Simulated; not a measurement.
# CH4: composite energy at a relaxed geometry

A script is to give a composite energy at a relaxed geometry; the system is CH4. SMILES: C.

All numbers are computed with the Python package of the program. The levels of theory stand in the script.

## Step 1: The structure

Bond lengths: C1–H2 1.082 Å, C1–H3 1.082 Å, C1–H4 1.082 Å, C1–H5 1.082 Å. Angles: H2–C1–H3 109.5°, H2–C1–H4 109.5°, H2–C1–H5 109.5°, H3–C1–H4 109.5°, H3–C1–H5 109.5°, H4–C1–H5 109.5°.

No structure file is read: the coordinates are typed or built in the script.

## Step 2: The code

Input file composite_ch4.py:

```python
"""Relax CH4 cheaply, then refine its energy."""

import itertools
import warnings

import dft as az
from ase import Atoms
from ase.data import atomic_numbers, covalent_radii
import numpy as np

BASIS_SET = "def2-SVP"
FUNCTIONAL = "pbe0"
DISPERSION = "d4"


def main() -> None:
    warnings.simplefilter("ignore", az.DeckWarning)

    atoms = Atoms(["C", "H", "H", "H", "H"], positions=[
        [-1e-05, -2e-05, 1e-05],
        [0.1579, -0.24156, 1.04311],
        [-0.99984, 0.39257, -0.13206],
        [0.11887, -0.89337, -0.59924],
        [0.72309, 0.74238, -0.31182],
    ])
    molecule = az.Crystal.molecule_from_ase(atoms)

    job = (
        molecule.calculation()
        .basis(gaussian=BASIS_SET)
        .functional(FUNCTIONAL, dispersion=DISPERSION)
    )
    symbols = [site.symbol for site in molecule.cartesian_sites]
    start = np.array([site.position_ang for site in molecule.cartesian_sites], dtype=float)
    rep = job.relax(force_tolerance=0.01).run().report
    end = np.array(rep["positions_ang"])
    # pairs closer than 1.2 times the sum of covalent radii, before or after
    radius = [covalent_radii[atomic_numbers[s]] for s in symbols]
    span = lambda where, i, j: np.linalg.norm(where[i] - where[j])
    bonded = [(i, j) for i, j in itertools.combinations(range(len(symbols)), 2) if min(span(start, i, j), span(end, i, j)) < 1.2 * (radius[i] + radius[j])]
    print("pair        before    after (A)")
    for i, j in bonded:
        print(f"{symbols[i]}{i}-{symbols[j]}{j}".ljust(10), f"{span(start, i, j):8.4f} {span(end, i, j):8.4f}")

    minimum = az.Crystal.molecule()
    for symbol, place in zip(symbols, end):
        minimum = minimum.atom(symbol, place.tolist())
    at_minimum = minimum.calculation()
    # MP2 extrapolated to the basis limit, plus the small-basis difference CCSD(T) - MP2
    level = lambda method, basis: at_minimum.basis(gaussian=basis).correlation(method).run().report
    small, large, cluster = level("mp2", "cc-pVDZ"), level("mp2", "cc-pVTZ"), level("ccsd_t", "cc-pVDZ")
    corr = lambda each: (each["free_energy_ev"] - each["reference_energy_ev"]) / 27.211386246
    mp2_limit = (27 * corr(large) - 8 * corr(small)) / 19
    pieces = {"HF / cc-pVTZ": large["reference_energy_ev"] / 27.211386246, "MP2 correlation, DZ-TZ limit": mp2_limit, "CCSD(T) - MP2 / cc-pVDZ": corr(cluster) - corr(small)}
    for name, value in pieces.items():
        print(f"{name:32s} {value:14.6f} Ha")
    print(f"{'sum':32s} {sum(pieces.values()):14.6f} Ha")
    print("T1 diagnostic", round(cluster["correlation"]["coupled_cluster"]["t1_diagnostic"], 4))


if __name__ == "__main__":
    main()
```

## Step 3: The calls as engine input

The engine receives this input (first run):

```yaml
crystal:
  periodic: [false, false, false]
  atoms:
    - { symbol: C, position_ang: [-1.0e-05, -2.0e-05, 1.0e-05] }
    - { symbol: H, position_ang: [0.1579, -0.24156, 1.04311] }
    - { symbol: H, position_ang: [-0.99984, 0.39257, -0.13206] }
    - { symbol: H, position_ang: [0.11887, -0.89337, -0.59924] }
    - { symbol: H, position_ang: [0.72309, 0.74238, -0.31182] }
basis:
  gaussian:
    orbitals: def2-SVP
hamiltonian:
  xc: pbe0
  dispersion: d4
relax:
  f_tol: 0.01
```

## Step 4: The run

On the command line:

```bash
> python composite_ch4.py
```

What it wrote:

```text
pair        before    after (A)
C0-H1        1.0823   1.0980
C0-H2        1.0822   1.0980
C0-H3        1.0823   1.0980
C0-H4        1.0823   1.0980
HF / cc-pVTZ                         -40.212806 Ha
MP2 correlation, DZ-TZ limit          -0.213980 Ha
CCSD(T) - MP2 / cc-pVDZ               -0.027376 Ha
sum                                  -40.454163 Ha
T1 diagnostic 0.0054
```

Wall time 2.3 s (1 thread of Arm Neoverse V2, shared host); peak memory 0.17 GiB.

## Step 5: The relaxation of run 0, step by step

The steps of the relaxation:

```
step  energy from step 1 (eV)  largest force component (eV/Å)
   1                   0.0000                          0.5467
   2                  -0.0166                          0.1326
   3                  -0.0177                          0.0032
```

Step 1 is the start.

Before: Bond lengths: C1–H2 1.082 Å, C1–H3 1.082 Å, C1–H4 1.082 Å, C1–H5 1.082 Å. Angles: H2–C1–H3 109.5°, H2–C1–H4 109.5°, H2–C1–H5 109.5°, H3–C1–H4 109.5°, H3–C1–H5 109.5°, H4–C1–H5 109.5°.

After: Bond lengths: C1–H2 1.098 Å, C1–H3 1.098 Å, C1–H4 1.098 Å, C1–H5 1.098 Å. Angles: H2–C1–H3 109.5°, H2–C1–H4 109.5°, H2–C1–H5 109.5°, H3–C1–H4 109.5°, H3–C1–H5 109.5°, H4–C1–H5 109.5°.

Run 0 is this relaxation; the runs after it count from 1.

## Step 6: Run by run

One row for each of the 3 runs:

```csv
run,basis,method,energy (eV),iterations in all,CPU time (s)
1,cc-pVDZ,mp2,-1098.2561,10,0.06
2,cc-pVTZ,mp2,-1099.6466,12,0.23
3,cc-pVDZ,ccsd_t,-1099.0011,15,0.15
```

## Step 7: Results

| quantity | value |
| --- | --- |
| T1 diagnostic | 0.0054 |
| composite energy | -40.454163 Ha |
| runs compared | 3 |

**Reading.** All 3 runs converged, in 10 to 15 cycles. A T1 diagnostic under about 0.02 supports a single-reference treatment, as here. Run 0: After 2 moves the largest shift is 0.016 Å. Notes:
- The sum leaves out core correlation, relativity, the Hartree-Fock basis error and zero-point energy; a DZ-TZ extrapolation is rough.
- Inner cores stay frozen, so this is valence correlation.
- An extrapolation from small basis sets is rough.
